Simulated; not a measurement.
Input for the program: U-PBE0/def2-TZVPP on CH, 2S+1 = 4, a spin state set in the input, which need not be the lowest.

Input:
```yaml
crystal:
  periodic: [false, false, false]
  atoms:
    - {symbol: H, position_ang: [0.00000000, 0.00000000, 0.00000000]}
    - {symbol: C, position_ang: [0.00000000, 0.00000000, 1.01600000]}
basis:
  gaussian:
    orbitals: def2-TZVPP
hamiltonian:
  xc: {name: PBE0}
magnetization: {spin_polarized: true, initial_magnetization: 3}
relax: {f_tol: 0.002, max_steps: 120}
```

What total energy does the run end on?

-38.4187 hartree.
